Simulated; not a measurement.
The input, for the program:

```yaml
crystal:
  periodic: [false, false, false]
  atoms:
    - {symbol: Hf, position_ang: [0.000000, 0.000000, 0.000000]}
    - {symbol: B, position_ang: [0.000000, 0.000000, 2.166000]}
basis:
  gaussian: {orbitals: def2-TZVPP}
magnetization: {spin_polarized: true, initial_magnetization: 3}
hamiltonian: {xc: hf}
output: {orbitals: {seedname: orbitals}}
```

```sh
$ dft run in.yaml --threads 1 --pin off --events-out ev --progress --plain --max-ram 2816MiB --backend cpu
```

Log:

```
725 factors; their error is unknown
mean field evaluation 1: about -1954.5785 eV, gradient 1.8e1 eV
mean field evaluation 2: about -1955.8317 eV, gradient 1.7e1 eV
mean field evaluation 4: about -1957.8617 eV, gradient 1.3e0 eV
mean field evaluation 8: about -1957.9953 eV, gradient 2.7e-1 eV
mean field evaluation 16: about -1958.0561 eV, gradient 4.7e-2 eV
mean field evaluation 32: about -1958.0629 eV, gradient 4.7e-1 eV
mean field evaluation 64: about -1957.7076 eV, gradient 1.6e0 eV
mean field evaluation 96: about -1958.0619 eV, gradient 7.1e-2 eV
mean field evaluation 128: about -1958.0646 eV, gradient 1.0e-1 eV
mean field evaluation 160: about -1955.5203 eV, gradient 6.8e0 eV
mean field evaluation 192: about -1957.8591 eV, gradient 1.1e0 eV
mean field evaluation 224: about -1956.2706 eV, gradient 3.6e0 eV
mean field evaluation 256: about -1957.2873 eV, gradient 1.8e0 eV
mean field evaluation 288: about -1957.6016 eV, gradient 1.3e-3 eV
mean field evaluation 320: about -1957.0192 eV, gradient 3.2e-2 eV
mean field evaluation 352: about -1956.3835 eV, gradient 1.0e0 eV
mean field evaluation 384: about -1957.4210 eV, gradient 6.4e-1 eV
mean field evaluation 416: about -1958.0564 eV, gradient 7.9e-4 eV
mean field -1958.06778003 eV, -71.9576636900 hartree, gradient 5.2e-6 eV, S^2 4.192816; 8 other end points of the search recorded, 0 dependent functions left out
reference -1958.06778003 eV, -71.9576636900 hartree; 10, 7 occupied and 77, 80 virtual orbitals, 725 factors
Total energy: -1958.06778003 eV, -71.9576636900 hartree
```

Ran on 1 thread of AMD EPYC 7R13, shared host: 7 s wall, 0.2 GiB peak host memory.
